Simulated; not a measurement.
**Nudged elastic band run: CH6BCl**

input.yaml

```yaml
crystal:
  periodic: [false, false, false]
  atoms:
    - { symbol: B, position_ang: [0.021908, 0.147282, 0.277582] }
    - { symbol: C, position_ang: [0.058495, 0.374051, 1.828731] }
    - { symbol: H, position_ang: [-0.874511, 0.136865, 2.353006] }
    - { symbol: H, position_ang: [0.902513, -0.101408, 2.341562] }
    - { symbol: H, position_ang: [0.206052, 1.462447, 1.955029] }
    - { symbol: H, position_ang: [1.038358, 0.017866, -0.341759] }
    - { symbol: H, position_ang: [-1.001444, 0.260769, -0.333359] }
    - { symbol: Cl, position_ang: [-0.31451, -2.741568, 0.398927] }
    - { symbol: H, position_ang: [-0.470861, -2.743107, 1.679879] }
basis:
  gaussian: { orbitals: "6-31G*" }
hamiltonian:
  xc: b3lyp
  dispersion: d4
neb:
  order_check: false
  images: 5
  f_tol: 0.05
  max_iterations: 60
  final_atoms:
    - { symbol: B, position_ang: [-0.074709, -0.62418111, -0.73488269] }
    - { symbol: C, position_ang: [-0.01322882, -0.01192605, 2.62168987] }
    - { symbol: H, position_ang: [-0.88877121, 0.28518787, 3.20432889] }
    - { symbol: H, position_ang: [0.87655531, 0.00667788, 3.25598972] }
    - { symbol: H, position_ang: [0.12173488, 0.68765577, 1.79125648] }
    - { symbol: H, position_ang: [1.02969956, -0.18489114, -0.75525737] }
    - { symbol: H, position_ang: [-1.05582139, 0.04665676, -0.74501028] }
    - { symbol: Cl, position_ang: [-0.26804629, -2.3673238, -0.7156223] }
    - { symbol: H, position_ang: [-0.16141304, -1.02465918, 2.23710569] }
  initial_path:
    images:
      - { positions_ang: [[0.021908, 0.147282, 0.277582], [0.058495, 0.374051, 1.828731], [-0.874511, 0.136865, 2.353006], [0.902513, -0.101408, 2.341562], [0.206052, 1.462447, 1.955029], [1.038358, 0.017866, -0.341759], [-1.001444, 0.260769, -0.333359], [-0.31451, -2.741568, 0.398927], [-0.470861, -2.743107, 1.679879]] }
      - { positions_ang: [[0.0127411, 0.08895763, 0.18220826], [0.0396488, 0.256112, 1.86610638], [-0.91471694, -0.00312949, 2.34293431], [0.85948678, -0.29392744, 2.33626595], [0.21465688, 1.32499938, 2.06510687], [1.033102, -0.00104178, -0.43031621], [-1.01375676, 0.15858885, -0.42199915], [-0.30052103, -2.5084969, 0.50706305], [-0.36464082, -2.20886526, 1.71222854]] }
      - { positions_ang: [[0.00357419, 0.03063327, 0.08683452], [0.0208026, 0.13817301, 1.90348177], [-0.95492288, -0.14312398, 2.33286261], [0.81646056, -0.48644688, 2.3309699], [0.22326177, 1.18755177, 2.17518474], [1.02784599, -0.01994956, -0.51887341], [-1.02606953, 0.05640869, -0.5106393], [-0.28653207, -2.27542579, 0.61519909], [-0.25842063, -1.67462352, 1.74457808]] }
      - { positions_ang: [[-0.00559271, -0.0276911, -0.00853922], [0.00195639, 0.02023401, 1.94085715], [-0.99512882, -0.28311847, 2.32279092], [0.77343434, -0.67896632, 2.32567385], [0.23186665, 1.05010415, 2.2852626], [1.02258999, -0.03885734, -0.60743062], [-1.03838229, -0.04577146, -0.59927945], [-0.2725431, -2.04235469, 0.72333514], [-0.15220045, -1.14038178, 1.77692763]] }
      - { positions_ang: [[-0.02863147, -0.2265211, -0.25065371], [-0.00310535, 0.00951399, 2.16780139], [-0.95967628, -0.09368303, 2.61663691], [0.80780799, -0.45041825, 2.63577914], [0.19515606, 0.92928802, 2.1205939], [1.02495985, -0.08753527, -0.6567062], [-1.04419533, -0.01496205, -0.6478564], [-0.27104416, -2.15067773, 0.24368266], [-0.15527131, -1.10180758, 1.93032032]] }
      - { positions_ang: [[-0.05167024, -0.42535111, -0.4927682], [-0.00816709, -0.00120603, 2.39474563], [-0.92422375, 0.09575242, 2.9104829], [0.84218165, -0.22187019, 2.94588443], [0.15844547, 0.8084719, 1.95592519], [1.0273297, -0.1362132, -0.70598179], [-1.05000836, 0.01584735, -0.69643334], [-0.26954522, -2.25900076, -0.23596982], [-0.15834217, -1.06323338, 2.083713]] }
      - { positions_ang: [[-0.074709, -0.62418111, -0.73488269], [-0.01322882, -0.01192605, 2.62168987], [-0.88877121, 0.28518787, 3.20432889], [0.87655531, 0.00667788, 3.25598972], [0.12173488, 0.68765577, 1.79125648], [1.02969956, -0.18489114, -0.75525737], [-1.05582139, 0.04665676, -0.74501028], [-0.26804629, -2.3673238, -0.7156223], [-0.16141304, -1.02465918, 2.23710569]] }
```

Command:

```bash
$ dft run input.yaml --threads 1 --pin off --max-ram 2048MiB --backend cpu --events-out ev --progress --plain --runs-dir out
```

Output, in part (warnings, iteration lines, the closing report on the highest movable image, with atoms numbered from 0):

```
NEB end point (image 0): max|allowed force component| = 1.426e-2 eV/Å (the criterion of neb.relax_end_points is 1.000e-2)
NEB end point (image 6): max|allowed force component| = 1.676e-2 eV/Å (the criterion of neb.relax_end_points is 1.000e-2)
NEB iter   1: max|band force component| = 8.346e0 eV/Å  barrier→ = 3.5482 eV  barrier← = 4.7348 eV  Δτ_max = 0.1948 Å  (162 SCF iters)
NEB iter   2: max|band force component| = 2.478e0 eV/Å  barrier→ = 1.9543 eV  barrier← = 3.1409 eV  Δτ_max = 0.2000 Å  (134 SCF iters)
NEB iter   3: max|band force component| = 2.133e0 eV/Å  barrier→ = 1.5350 eV  barrier← = 2.7216 eV  Δτ_max = 0.2000 Å  (130 SCF iters)
NEB iter   4: max|band force component| = 1.996e0 eV/Å  barrier→ = 0.9416 eV  barrier← = 2.1282 eV  Δτ_max = 0.2000 Å  (133 SCF iters)
NEB iter   5: max|band force component| = 2.162e0 eV/Å  barrier→ = 0.4602 eV  barrier← = 1.6468 eV  Δτ_max = 0.0994 Å  (126 SCF iters)
NEB iter   6: max|band force component| = 5.427e-1 eV/Å  barrier→ = 0.3810 eV  barrier← = 1.5676 eV  Δτ_max = 0.1990 Å  (127 SCF iters)
NEB iter   7: max|band force component| = 8.319e-1 eV/Å  barrier→ = 0.3754 eV  barrier← = 1.5620 eV  Δτ_max = 0.0993 Å  (127 SCF iters)
NEB iter   8: max|band force component| = 5.387e-1 eV/Å  barrier→ = 0.3801 eV  barrier← = 1.5667 eV  Δτ_max = 0.1004 Å  (123 SCF iters)
NEB iter   9: max|band force component| = 7.180e-1 eV/Å  barrier→ = 0.4023 eV  barrier← = 1.5889 eV  CI = image 2  Δτ_max = 0.2000 Å  (116 SCF iters)
NEB iter  10: max|band force component| = 9.855e-1 eV/Å  barrier→ = 0.6464 eV  barrier← = 1.8330 eV  CI = image 2  Δτ_max = 0.1022 Å  (124 SCF iters)
NEB iter  11: max|band force component| = 8.100e-1 eV/Å  barrier→ = 0.7278 eV  barrier← = 1.9144 eV  CI = image 2  Δτ_max = 0.0749 Å  (123 SCF iters)
NEB iter  12: max|band force component| = 1.198e-1 eV/Å  barrier→ = 0.7331 eV  barrier← = 1.9197 eV  CI = image 2  Δτ_max = 0.0390 Å  (120 SCF iters)
NEB iter  13: max|band force component| = 1.604e-1 eV/Å  barrier→ = 0.7272 eV  barrier← = 1.9138 eV  CI = image 2  Δτ_max = 0.0196 Å  (119 SCF iters)
NEB iter  14: max|band force component| = 2.754e-1 eV/Å  barrier→ = 0.7261 eV  barrier← = 1.9127 eV  CI = image 2  Δτ_max = 0.0098 Å  (118 SCF iters)
NEB iter  15: max|band force component| = 2.056e-2 eV/Å  barrier→ = 0.7258 eV  barrier← = 1.9124 eV  CI = image 2  Δτ_max = 0.0000 Å  (230 SCF iters)
Total energy: -14332.87584299 eV, -526.7234720579 hartree
Atom 0 at    -0.020989    -0.259940     0.266378 Å, force    -0.005736    -0.002430    -0.011573 eV/Å
Atom 1 at    -0.009688     0.052879     1.933958 Å, force     0.002612     0.000516     0.001502 eV/Å
Atom 2 at    -0.947026    -0.036532     2.490776 Å, force     0.002431     0.002067     0.005331 eV/Å
Atom 3 at     0.830488    -0.295664     2.542272 Å, force     0.003659    -0.002585    -0.000238 eV/Å
Atom 4 at     0.156290     1.125814     1.755626 Å, force    -0.007129     0.001486     0.002129 eV/Å
Atom 5 at     1.056643    -0.163756    -0.220461 Å, force     0.000863    -0.002832     0.004721 eV/Å
Atom 6 at    -1.024008     0.109182    -0.248433 Å, force     0.002007     0.001382    -0.007228 eV/Å
Atom 7 at    -0.308832    -2.448250     0.337496 Å, force     0.001119     0.012794     0.003732 eV/Å
Atom 8 at    -0.166878    -1.270537     1.301985 Å, force     0.000174    -0.010399     0.001625 eV/Å
Dipole moment:     0.043894     0.372150     0.411624 e Å
```

The forces met the threshold. A vibrational analysis at the climbing image gives one clearly imaginary mode, 990i cm⁻¹: a first-order saddle point. The orbitals stay closed-shell, which can raise the energy where a bond breaks towards radicals; this wasn't checked here.

Final band (atoms are numbered from 1 in the order of the input):

| image | path coordinate (Å) | energy (eV) | B1–C2 (Å) | Cl8–H9 (Å) | B1–Cl8 (Å) |
| --- | --- | --- | --- | --- | --- |
| 0 | 0.00 | 0.00 | 1.57 | 1.29 | 2.91 |
| 1 | 0.93 | 0.09 | 1.57 | 1.29 | 2.87 |
| 2 | 1.87 | 0.73 | 1.70 | 1.53 | 2.21 |
| 3 | 2.54 | -0.36 | 2.12 | 2.05 | 1.88 |
| 4 | 3.21 | -0.98 | 2.64 | 2.48 | 1.77 |
| 5 | 3.88 | -1.16 | 3.07 | 2.92 | 1.76 |
| 6 | 4.55 | -1.19 | 3.41 | 3.25 | 1.75 |

Time of the run: 2.8 min on 1 thread of Arm Neoverse V1, on a shared host, peak memory 0.12 GiB.
